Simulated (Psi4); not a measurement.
# [CH5N2]+ (SMILES NC=[NH2+]): DLPNO-MP2/def2-SVP (density fitting, density fitting for correlation, pno convergence tight, sweep point 3)

What is the energy change on altering one bond length of [CH5N2]+ at DLPNO-MP2/def2-SVP (density fitting, density fitting for correlation, pno convergence tight, sweep point 3)? Input form: a Python script.

Program for the calculation: Psi4 1.11.

## (1) Starting point

[CH5N2]+ has 8 atoms, charge +1, and is taken as a singlet. As SMILES, `NC=[NH2+]`. The shape is that of a GFN2-xTB optimisation. This is one conformer, not always the lowest.

Bond lengths: N1–C2 1.303 Å, C2–N3 1.303 Å, N1–H4 1.014 Å, N1–H5 1.011 Å, C2–H6 1.087 Å, N3–H7 1.011 Å, N3–H8 1.014 Å. Angles: N1–C2–N3 124.5°, N1–C2–H6 117.7°, N3–C2–H6 117.7°, C2–N1–H4 121.8°, C2–N1–H5 121.3°, C2–N3–H7 121.4°, C2–N3–H8 121.8°, H4–N1–H5 116.9°, H7–N3–H8 116.9°.

## (2) A single-point energy at DLPNO-MP2/def2-SVP (density fitting, density fitting for correlation, pno convergence tight, sweep point 3)

run.py reads:

```python
import psi4

psi4.set_memory(1600000000)
psi4.set_num_threads(1)
psi4.set_output_file('run.log', False)

m = psi4.geometry("""
1 1
N     -0.525660     0.787580    -0.677830
C     -0.032990     0.216180     0.383920
N      0.550180    -0.948450     0.392130
H     -0.483640     0.346750    -1.589780
H     -0.969190     1.694640    -0.628910
H     -0.113990     0.747980     1.328360
H      0.916400    -1.347590     1.245600
H      0.658880    -1.497080    -0.453490
symmetry c1
""")

psi4.set_options({
    'basis': 'def2-SVP',
    'reference': 'rhf',
    'puream': True,
    'scf_type': 'df',
    'num_frozen_docc': 3,
    'pno_convergence': 'tight',
})

E = psi4.energy("dlpno-mp2", molecule=m)
print(f'dlpno-mp2 energy: {E:.10f} Eh')
```

Launch:

```sh
$ python run.py
```

run.log:

```text
[...]
  Running in c1 symmetry.
[...]
  Nuclear repulsion =   80.055464256465740
[...]
  Multiplicity = 1
[...]
  Nalpha       = 12
  Nbeta        = 12
[...]
    Number of basis functions: 67
[...]
   @DF-RHF iter   1:  -149.29577463914615   -7.29958e-02   5.06098e-03 DIIS/ADIIS
[...]
    Orbital Energies [Eh]
    ---------------------
    Doubly Occupied:
       1A    -15.834945     2A    -15.834920     3A    -11.599029
       4A     -1.531652     5A     -1.418382     6A     -1.112530
       7A     -1.015698     8A     -0.980440     9A     -0.900172
      10A     -0.833660    11A     -0.803723    12A     -0.649215
[...]
  @DF-RHF Final Energy:  -149.36229369773937
   => Energetics <=
    Nuclear Repulsion Energy =             80.0554642564657399
    One-Electron Energy =                -353.8067831257026228
    Two-Electron Energy =                 124.3890251714975363
    Total Energy =                       -149.3622936977393749
[...]
 Multipole Moments:
 ------------------------------------------------------------------------------------
     Multipole            Electronic (a.u.)      Nuclear  (a.u.)        Total (a.u.)
 ------------------------------------------------------------------------------------
 L = 1.  Multiply by 2.5417464519 to convert [e a0] to [Debye]
 Dipole X            :         -0.0130671            0.0124325           -0.0006346
 Dipole Y            :          0.0852960           -0.0810730            0.0042230
 Dipole Z            :          0.1515688           -0.1439795            0.0075892
 Magnitude           :                                                    0.0087082
[...]
  @LMP2 iter   5:  -0.460300307147 -1.923e-07  6.654e-07
[...]
```

Standard output:

```text
dlpno-mp2 energy: -149.8225945028 Eh
```

Wall time 2.2 s (1 thread of Intel Xeon Platinum 8488C (Sapphire Rapids), shared host); peak memory 0.23 GiB.

## (3) The distorted shape

run.py reads:

```python
import psi4

psi4.set_memory(1600000000)
psi4.set_num_threads(1)
psi4.core.set_output_file('psi4.out', False)

mol = psi4.geometry("""
1 1
N     -0.612618     1.226472    -0.001353
C     -0.119948     0.655072     1.060397
N      0.463222    -0.509558     1.068607
H     -0.570598     0.785642    -0.913303
H     -1.056148     2.133532     0.047567
H     -0.200948     1.186872     2.004837
H      0.829442    -0.908698     1.922077
H      0.658880    -1.497080    -0.453490
symmetry c1
""")

psi4.set_options({
    'basis': 'def2-SVP',
    'puream': True,
    'scf_type': 'df',
    'num_frozen_docc': 3,
    'pno_convergence': 'tight',
})

result = psi4.energy("dlpno-mp2")
print(f'dlpno-mp2 energy: {result:.10f} Eh')
for k, v in sorted(psi4.core.scalar_variables().items()):
    print(f'{k:45s} {v:18.10f}')
```

Launch:

```sh
$ python run.py
```

psi4.out:

```text
[...]
  Running in c1 symmetry.
[...]
  Nuclear repulsion =   77.648550667689534
[...]
  Multiplicity = 1
[...]
  Nalpha       = 12
  Nbeta        = 12
[...]
    Number of basis functions: 67
[...]
   @DF-RHF iter   1:  -149.10485517915336   -2.84784e-01   5.40015e-03 ADIIS/DIIS
[...]
    Orbital Energies [Eh]
    ---------------------
    Doubly Occupied:
       1A    -15.839536     2A    -15.816403     3A    -11.580484
       4A     -1.501057     5A     -1.378723     6A     -1.071863
       7A     -0.991259     8A     -0.919156     9A     -0.856964
      10A     -0.782292    11A     -0.702241    12A     -0.624252
[...]
  @DF-RHF Final Energy:  -149.19249667599877
   => Energetics <=
    Nuclear Repulsion Energy =             77.6485506676895341
    One-Electron Energy =                -349.5536355398518253
    Two-Electron Energy =                 122.7125881961635372
    Total Energy =                       -149.1924966759987683
[...]
 Multipole Moments:
 ------------------------------------------------------------------------------------
     Multipole            Electronic (a.u.)      Nuclear  (a.u.)        Total (a.u.)
 ------------------------------------------------------------------------------------
 L = 1.  Multiply by 2.5417464519 to convert [e a0] to [Debye]
 Dipole X            :          0.0493771            0.0848448            0.1342218
 Dipole Y            :         -0.0072954           -0.4465500           -0.4538454
 Dipole Z            :          0.2345534           -0.7072999           -0.4727465
 Magnitude           :                                                    0.6689398
[...]
  @LMP2 iter   6:  -0.483492723805 -2.347e-08  3.037e-07
[...]
```

Standard output:

```text
dlpno-mp2 energy: -149.6759897363 Eh
CURRENT CORRELATION ENERGY                         -0.4834930603
CURRENT ENERGY                                   -149.6759897363
CURRENT REFERENCE ENERGY                         -149.1924966760
CUSTOM SCS-MP2 CORRELATION ENERGY                  -0.4783733457
CUSTOM SCS-MP2 TOTAL ENERGY                      -149.6708700217
DD SOLVATION ENERGY                                 0.0000000000
HF KINETIC ENERGY                                 148.0734869450
HF POTENTIAL ENERGY                              -297.2659836210
HF TOTAL ENERGY                                  -149.1924966760
HF VIRIAL RATIO                                     2.0075571242
MP2 CORRELATION ENERGY                             -0.4834930603
MP2 DOUBLES ENERGY                                 -0.4834930603
MP2 OPPOSITE-SPIN CORRELATION ENERGY               -0.3660103571
MP2 SAME-SPIN CORRELATION ENERGY                   -0.1174827515
MP2 SINGLES ENERGY                                  0.0000000000
MP2 TOTAL ENERGY                                 -149.6759897363
NUCLEAR REPULSION ENERGY                           77.6485506677
ONE-ELECTRON ENERGY                              -349.5536355399
PCM POLARIZATION ENERGY                             0.0000000000
PE ENERGY                                           0.0000000000
SCF ITERATION ENERGY                             -149.1924966760
SCF ITERATIONS                                     12.0000000000
SCF TOTAL ENERGY                                 -149.1924966760
SCS-MP2 CORRELATION ENERGY                         -0.4783733457
SCS-MP2 TOTAL ENERGY                             -149.6708700217
TWO-ELECTRON ENERGY                               122.7125881962
```

It took 2.2 s on 1 thread of Intel Xeon Platinum 8488C (Sapphire Rapids), shared host; peak memory 0.24 GiB.

## (4) Results

At DLPNO-MP2/def2-SVP (density fitting, density fitting for correlation, pno convergence tight, sweep point 3), 3 core orbitals frozen:

| quantity | value |
| --- | --- |
| first shape: total energy | -149.82259 Eh |
| first shape: HOMO energy (Hartree–Fock orbitals) | -17.67 eV |
| first shape: LUMO energy (Hartree–Fock orbitals) | -1.64 eV |
| first shape: HOMO–LUMO gap (Hartree–Fock orbitals) | 16.03 eV |
| first shape: correlation energy (3 core orbitals frozen) | -460.3 mEh |
| distorted shape: total energy | -149.67599 Eh |
| distorted shape: HOMO energy (Hartree–Fock orbitals) | -16.99 eV |
| distorted shape: LUMO energy (Hartree–Fock orbitals) | -5.50 eV |
| distorted shape: HOMO–LUMO gap (Hartree–Fock orbitals) | 11.49 eV |
| distorted shape: correlation energy (3 core orbitals frozen) | -483.5 mEh |
| energy change with the N3–H8 bond stretched from 1.014 to 1.825 Å | 3.989 eV |

What this shows: With the N3–H8 bond stretched from 1.014 to 1.825 Å the energy rises by 3.99 eV (385 kJ/mol). The first shape isn't relaxed at this level, so the change isn't measured from a minimum.
